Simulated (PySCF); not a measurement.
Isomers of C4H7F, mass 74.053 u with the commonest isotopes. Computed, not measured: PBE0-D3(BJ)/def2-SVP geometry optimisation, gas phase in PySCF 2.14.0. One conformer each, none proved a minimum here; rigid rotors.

Question: Order these by radius of gyration √(Σ m r²/M), smallest first.
A. `[CH3:1][CH2:2]/[CH:3]=[CH:4]\[F:5]` with C1–C2–C3–C4 113°
B. `[CH2:1]=[CH:2][C@H:3]([CH3:4])[F:5]` with C1–C2–C3–C4 118°
C. `C/C=C(\C)F`
D. `C/C=C(/C)F`

Answer: B (1.539 Å), D (1.600 Å), C (1.623 Å), A (1.706 Å).

Question: Order these by rotational constant A, smallest first.
A. `CC(C)=CF`
B. `C(=C(/F)C)/C`
C. `C/C=C(\C)F`
D. `[CH3:1][CH2:2]/[CH:3]=[CH:4]\[F:5]` with C1–C2–C3–C4 113°
E. `[F:1][CH2:2][CH:3]1[CH2:4][CH2:5]1` with F1–C2–C3–C4 -150°
F. `[CH2:1]=[CH:2][C@H:3]([CH3:4])[F:5]` with C1–C2–C3–C4 118°

Answer: F (8129 MHz), A (8450 MHz), C (8685 MHz), B (9495 MHz), D (11529 MHz), E (12857 MHz).

Question: Order these by rotational constant C, smallest first.
A. `[CH2:1]=[CH:2][C@H:3]([CH3:4])[F:5]` with C1–C2–C3–C4 118°
B. `[F:1][CH2:2][CH:3]1[CH2:4][CH2:5]1` with F1–C2–C3–C4 -150°
C. `C/C=C(/C)F`
D. `C/C=C(\C)F`
E. `[CH3:1][CH2:2]/[CH:3]=[CH:4]\[F:5]` with C1–C2–C3–C4 113°

Answer: E (2490 MHz), D (2633 MHz), C (2712 MHz), B (2869 MHz), A (3067 MHz).

```
      SMILES  point group  Ia (u·Å²)  Ib (u·Å²)  Ic (u·Å²)      κ  μa (D)  μb (D)  μc (D)
  C/C=C(/C)F      near Cs      53.23     139.45     186.36  -0.73    0.24    1.30    0.01
    CC/C=C\F           C1      43.84     184.17     202.95  -0.94    0.67    1.04    0.13
     FCC1CC1           C1      39.31     158.51     176.16  -0.94    1.49    0.95    0.13
    CC(C)=CF           Cs      59.81     135.73     189.22  -0.64    1.49    0.37    0.00
C=C[C@H](C)F           C1      62.17     123.98     164.78  -0.60    0.24    1.61    0.45
  C/C=C(\C)F           Cs      58.19     140.05     191.93  -0.68    1.10    1.23    0.00
```

Run times: 6 timed runs behind this (PBE0-D3(BJ)/def2-SVP geometry optimisation; inputs of 12 atoms) took 18 to 59 s of wall time each (median 32 s), on one thread of various Arm Neoverse processors (where recorded). Some hosts were shared with other jobs.
